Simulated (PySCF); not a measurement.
Isomers of C5H8O, one GFN2-xTB conformer each. Single-point energies are computed at PBE0/pcSseg-1 (PySCF, gas phase, no added dispersion term), electronic only.

```json
{"SMILES": "O[C@H]1C=CCC1", "GFN2-xTB relative energy (kcal/mol)": "0.0"}
{"SMILES": "C/C=C/C(C)=O", "GFN2-xTB relative energy (kcal/mol)": "5.0"}
```

Conformers: `[OH:1][C@H:2]1[CH:3]=[CH:4][CH2:5][CH2:6]1` with H–O1–C2–C3 56°, O1–C2–C3–C4 127°, C3–C4–C5–C6 -9°, C4–C5–C6–C2 14°, O1–C2–C6–C5 -135°; `[CH3:1]/[CH:2]=[CH:3]/[C:4]([CH3:5])=[O:6]` with C2–C3–C4–C5 -179°.

Problem. What does PBE0/pcSseg-1 give for the same structures?

Solution. 
```
       SMILES  PBE0/pcSseg-1 E (Eh)  PBE0/pcSseg-1 (kcal/mol)  GFN2-xTB (kcal/mol)  point group
 C/C=C/C(C)=O            -270.20364                       0.0                  5.0            –
O[C@H]1C=CCC1            -270.19280                       6.8                  0.0           C1
```

GFN2-xTB puts O[C@H]1C=CCC1 lowest instead. As drawn, the lower has a C=O bond, which the higher lacks; the higher has an O–H bond, which the lower lacks.

Problem. Which frontier levels, dipoles and rotational constants go with these structures?

Solution. 
| SMILES | HOMO (eV, PBE0/pcSseg-1) | LUMO (eV) | dipole (D) | A, B, C (MHz) |
| --- | --- | --- | --- | --- |
| C/C=C/C(C)=O | -7.13 | -1.35 | 3.12 | 9113, 1897, 1601 |
| O[C@H]1C=CCC1 | -7.24 | 0.40 | 1.49 | 6820, 3367, 2480 |

Run times: of two timed runs behind this (PBE0/pcSseg-1 NMR shielding; inputs of 14 atoms), the shorter needed 15 s of wall time and the longer 16 s, on one thread (processor not recorded).
